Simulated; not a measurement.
Input (SVWN5/def2-TZVPD):

Input:
```yaml
crystal:
  periodic: [false, false, false]
  atoms:
    - {symbol: Li, position_ang: [-0.00000000, -0.00000000, -1.36098014]}
    - {symbol: Li, position_ang: [0.00000000, 0.00000000, 1.36098014]}
basis:
  gaussian:
    orbitals: def2-TZVPD
hamiltonian:
  xc: {name: SVWN5}
total_charge: 1
magnetization: {spin_polarized: true, initial_magnetization: 1}
```

End of the output:

```
Functional definition: SVWN5
integrals: 0.01 GiB planned
330 factors; their error is unknown
mean field: 0.07 GiB planned
mean field evaluation 1: about -395.2817 eV, gradient 2.3e0 eV
mean field evaluation 2: about -395.2926 eV, gradient 3.5e-1 eV
mean field evaluation 4: about -395.2923 eV, gradient 1.8e-2 eV
mean field evaluation 8: about -395.2923 eV, gradient 1.5e-5 eV
mean field -395.29227487 eV, -14.5267231628 hartree, gradient 1.6e-5 eV, S^2 0.750010; 0 other end points of the search recorded, 0 dependent functions left out
reference -395.29235531 eV, -14.5267261188 hartree; 3, 2 occupied and 31, 32 virtual orbitals, 330 factors
Total energy: -395.29235531 eV, -14.5267261188 hartree
```
